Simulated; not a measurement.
System: GeS (Pnma, No. 62). Method: r²SCAN (plane waves, PAW).

The input as run:

Input:
```yaml
crystal:
  lattice:
    - [3.6360657037, 0.0, 0.0]
    - [0.0, 4.6099012799, 0.0]
    - [0.0, 0.0, 10.9750442092]
  atoms:
    - { symbol: Ge, position: [0.25, 0.36391655, 0.3717420833] }
    - { symbol: Ge, position: [0.25, 0.13608345, 0.8717420833] }
    - { symbol: Ge, position: [0.75, 0.63608345, 0.6282579167] }
    - { symbol: Ge, position: [0.75, 0.86391655, 0.1282579167] }
    - { symbol: S, position: [0.25, 0.5129022701, 0.1553846078] }
    - { symbol: S, position: [0.25, -0.0129022701, 0.6553846078] }
    - { symbol: S, position: [0.75, 0.4870977299, 0.8446153922] }
    - { symbol: S, position: [0.75, 1.0129022701, 0.3446153922] }
basis:
  ecutwfc: 560
  ecutrho_ratio: 4
  xc_grid: 3
kpoints:
  mp_grid: { grid: [16, 14, 6] }
hamiltonian:
  xc: r2scan
  dispersion: none
  pseudopotentials: { kind: paw }
scf:
  occupations: { method: fermi_dirac, width: 0.05 }
output:
  forces: true
  stress: true
  eigenvalues: true
relax:
  f_tol: 0.004
  escape_saddle: false
  max_steps: 80
  cell: { stress_tol: 0.02, fix: [volume] }
```

The run printed, among other lines:

```
Relaxation: its limit of steps is 80 (relax.max_steps)
Crystal: 8 atoms, lattice volume = 183.963 Å³
Basis set: ecut = 560 eV, 5481 PW (Γ), exchange–correlation on 90×108×270 points (27 copies of the dense FFT grid, shifted against one another)
Bands: 48, of which v1, the nominal top of the filled ones, is band 40 counted from 1 (39 counted from 0)
Symmetry: 8 space group operations
Space group: Pnma (ITA 62), of the structure as read, at distance tolerance 5.7e-5 Å
k-points: 288 of 1344
Functional: x = r2scan, c = r2scan; τ floored in thin density (d = 2e-4 eV/Å³)
SCF iter   1: F=—  HF=-20836.880385 eV  |F-HF|=—  |Δ(HF+E_count)|=         —  Δρ=6.92e-3  dr2=9.01e-2  dr2_τ=2.18e-2
SCF iter   2: F=—  HF=-20836.902629 eV  |F-HF|=—  |Δ(HF+E_count)|=   2.22e-2  Δρ=2.86e-3  dr2=1.42e-2  dr2_τ=7.24e-4
  ...
SCF 1 converged in 7 iterations: F = -20836.902019 eV  dr2 = 1.63e-8
Crystal: 8 atoms, lattice volume = 183.963 Å³
Basis set: ecut = 560 eV, 5495 PW (Γ), exchange–correlation on 90×108×270 points (27 copies of the dense FFT grid, shifted against one another)
Initial density: handed on by an earlier stage of this run
  ...
SCF 5 converged in 7 iterations: F = -20836.937457 eV  dr2 = 3.79e-9
Crystal: 8 atoms, lattice volume = 183.963 Å³
SCF 6 converged in 6 iterations: F = -20836.937503 eV  dr2 = 2.27e-9
Crystal: 8 atoms, lattice volume = 183.963 Å³
SCF 7 converged in 5 iterations: F = -20836.937554 eV  dr2 = 4.69e-9
Crystal: 8 atoms, lattice volume = 183.963 Å³
SCF iter   5: F=—  HF=-20836.937585 eV  |F-HF|=—  |Δ(HF+E_count)|=  4.00e-10  Δρ=8.51e-8  dr2=1.80e-11  dr2_τ=8.14e-13
SCF iter   6: F=-20836.937585 eV  HF=-20836.937585 eV  |F-HF|=3.64e-12  |Δ(HF+E_count)|=  7.28e-12  Δρ=4.38e-8  dr2=2.38e-12  dr2_τ=7.87e-14
SCF 8 converged in 6 iterations: F = -20836.937585 eV  dr2 = 2.38e-12
SCF converged after 6 iterations
Free energy (F): -20836.937585 eV
Internal energy: -20836.937585 eV  (E = F + TS)
E sigma→0 (E₀):  -20836.937585 eV
Fermi energy:    6.837291 eV
--- Forces (eV/Å), atoms counted from 1 ---
  atom   1  Ge    -0.00000000     0.00039325    -0.00019517
  atom   2  Ge    -0.00000000    -0.00039325    -0.00019517
  atom   3  Ge    -0.00000000    -0.00039325     0.00019517
  atom   4  Ge    -0.00000000     0.00039325     0.00019517
  atom   5  S     -0.00000000    -0.00025922     0.00034823
  atom   6  S     -0.00000000     0.00025922     0.00034823
  atom   7  S     -0.00000000     0.00025922    -0.00034823
  atom   8  S     -0.00000000    -0.00025922    -0.00034823
--- Stress (GPa, compression-positive) ---
       -0.599492       0.000000       0.000000
        0.000000      -0.595654       0.000000
        0.000000       0.000000      -0.596487
  P = ⅓ Tr σ = -0.5972 GPa (-5.972 kbar)
```

The cell is one volume of an energy–volume scan, off the minimum.

The PAW data were made under PBE.

Note: the cell is over a tenth larger than the published one (another phase or state, or a fault of the published cell, is possible). Note: the cell has widely spaced layers and the level no dispersion term, so their spacing and the moduli can rest on weak binding.
